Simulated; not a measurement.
A run for the program: R-wB97X-V/def2-TZVPPD on CHN (SMILES C#N) with ghost functions, monomers drawn apart or pushed together. Files ending in .json are basis or fitting sets from the Basis Set Exchange.

Input:
```yaml
crystal:
  periodic: [false, false, false]
  atoms:
    - {symbol: C, position_ang: [-0.06651239, 0.40918475, 4.41179205]}
    - {symbol: N, position_ang: [0.24724006, 0.68035370, 5.48135893]}
    - {symbol: H, position_ang: [-0.35613656, 0.15378485, 3.40444075]}
basis:
  gaussian:
    orbitals: def2-TZVPPD.json
    ghost_atoms:
      - {symbol: C, position_ang: [0.07010140, 0.08514312, -0.29363521]}
      - {symbol: O, position_ang: [-0.82491142, -0.33684418, 0.73504302]}
      - {symbol: H, position_ang: [0.71436758, -0.73207132, -0.62933341]}
      - {symbol: H, position_ang: [0.69364046, 0.86771405, 0.13481247]}
      - {symbol: H, position_ang: [-0.47011255, 0.49826948, -1.14963247]}
      - {symbol: H, position_ang: [-1.39137244, -1.03840352, 0.39949525]}
hamiltonian:
  xc: {name: wB97X-V}
scf: {lower_state_search: off}
```

It printed:

```
WARN dft: RAYON_NUM_THREADS=1 ignored (pool sized by the plan → 1); use --threads N
Functional definition: wB97X-V
these checks for a lower state are left out or cut short: stability, starts, cluster_reference, orbital_swaps, neighbouring_geometries, increment
integrals: 0.14 GiB planned
958 factors; their error is unknown
integrals: 0.17 GiB planned
313 factors; integrals over basis functions are off by at most 5.5e-5 eV
mean field: 1.24 GiB planned
mean field evaluation 1: about -2539.7304 eV, gradient 3.6e1 eV
mean field evaluation 2: about -2538.4130 eV, gradient 4.5e1 eV
mean field evaluation 4: about -2542.3566 eV, gradient 1.1e0 eV
mean field evaluation 8: about -2542.3631 eV, gradient 2.7e-1 eV
mean field -2542.36317153 eV, -93.4301232781 hartree, gradient 7.8e-6 eV, S^2 0.000000; 0 other end points of the search recorded, 0 dependent functions left out
reference -2542.36317013 eV, -93.4301232267 hartree; 7, 7 occupied and 229, 229 virtual orbitals, 958 factors
Total energy: -2542.36317013 eV, -93.4301232267 hartree
Checks for a lower state left out: stability, starts, cluster_reference, orbital_swaps, neighbouring_geometries, increment
```

The run converged.

Cost: roughly 5 core-seconds.
